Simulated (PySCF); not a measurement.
# HNC (hydrogen isocyanide) at B2PLYP/STO-3G

Aim: the energy change on altering one bond length of HNC (hydrogen isocyanide) at B2PLYP/STO-3G, from 2 runs. 

Program for the calculation: PySCF 2.14.0.

18 further runs of the same task are left out: 7 that didn't finish, 11 set aside as unsound or not needed.

## 1. The structure to begin with

HNC: 3 atoms, total charge 0, spin state singlet. As SMILES, `[C-]#[NH+]`. Geometry: relaxed at GFN2-xTB.

Bond lengths: C1–N2 1.158 Å, N2–H3 0.998 Å. Angles: C1–N2–H3 180.0°.

## 2. The energy at B2PLYP/STO-3G

Input file job.py:

```python
from pyscf import gto, dft, mp

system = gto.Mole()
system.atom = '''
C   -0.621730   0.881050  -0.240870
N    0.030280  -0.042450   0.011770
H    0.591450  -0.838600   0.229100
'''
system.basis = 'sto-3g'
system.verbose = 3
system.spin = 0
system.max_memory = 1860
system.build()

mf = dft.RKS(system)
mf.xc = '0.53*HF + 0.47*B88, 0.73*LYP'
mf.grids.level = 5
mf.conv_tol = 1e-10
mf.kernel()
if not mf.converged:
    mf = mf.newton().run(mf.mo_coeff, mf.mo_occ)

pt = mp.MP2(mf, frozen=2).run()
e_tot = mf.e_tot + 0.27 * pt.e_corr
print('PT2 part  %.8f' % (0.27 * pt.e_corr))
print('E(%s) = %.9f' % ('B2PLYP', e_tot))
```

Run with:

```
$ OMP_NUM_THREADS=1 python job.py
```

Standard output:

```text
converged SCF energy = -91.9887870088627
E(RMP2) = -92.1558378276974  E_corr = -0.167050818834744
E(SCS-RMP2) = -92.1565316621883  E_corr = -0.167744653325609
PT2 part  -0.04510372
E(B2PLYP) = -92.033890730
```

It took 1.4 s on 1 thread of Arm Neoverse V1, shared host; peak memory 0.16 GiB.

## 3. The distorted shape at the same level

Input file calc.py:

```python
from pyscf import gto, dft, mp

mol = gto.Mole()
mol.atom = '''
C     -1.143312     1.619813    -0.442972
N      0.030280    -0.042450     0.011770
H      0.591450    -0.838600     0.229100
'''
mol.charge = 0
mol.basis = 'sto-3g'
mol.max_memory = 1860
mol.verbose = 3
mol.build()

mf = dft.RKS(mol, xc='0.53*HF + 0.47*B88, 0.73*LYP')
mf.grids.level = 5
mf.conv_tol = 1e-10
mf.kernel()
if not mf.converged:
    mf = mf.newton().run(mf.mo_coeff, mf.mo_occ)

pt = mp.MP2(mf, frozen=2).run()
e_final = mf.e_tot + 0.27 * pt.e_corr
print('PT2 part  %.8f' % (0.27 * pt.e_corr))
print('E = %.10f Eh' % e_final)
```

Run with:

```
$ OMP_NUM_THREADS=1 python calc.py
```

Standard output:

```text
converged SCF energy = -91.5442668150558
E(RMP2) = -92.4181660575342  E_corr = -0.873899242478396
E(SCS-RMP2) = -92.386028838771  E_corr = -0.841762023715133
PT2 part  -0.23595280
E = -91.7802196105 Eh
```

Wall time 2.1 s (1 thread of Arm Neoverse V1, shared host); peak memory 0.16 GiB.

## 4. Summary of results

Level: B2PLYP/STO-3G, 2 core orbitals frozen.

| quantity | value |
| --- | --- |
| first shape: total energy | -92.03389 Eh |
| first shape: dipole moment (SCF part) | 2.60 D |
| first shape: HOMO energy (SCF part's orbitals) | -8.02 eV |
| first shape: LUMO energy (SCF part's orbitals) | 6.45 eV |
| first shape: HOMO–LUMO gap (SCF part's orbitals) | 14.47 eV |
| distorted shape: total energy | -91.78022 Eh |
| distorted shape: dipole moment (SCF part) | 0.05 D |
| distorted shape: HOMO energy (SCF part's orbitals) | -3.83 eV |
| distorted shape: LUMO energy (SCF part's orbitals) | 1.21 eV |
| distorted shape: HOMO–LUMO gap (SCF part's orbitals) | 5.04 eV |
| energy change with the C1–N2 bond stretched from 1.158 to 2.085 Å | 6.903 eV |

**Reading.** With the C1–N2 bond stretched from 1.158 to 2.085 Å the energy rises by 6.90 eV (159 kcal/mol). The first shape isn't relaxed at this level, so the change isn't measured from a minimum. A restricted reference can't describe the breaking bond well at this length. The minimal basis adds a large error of its own. Mulliken charges (first shape) run from -0.37 on N2 to +0.27 on H3.
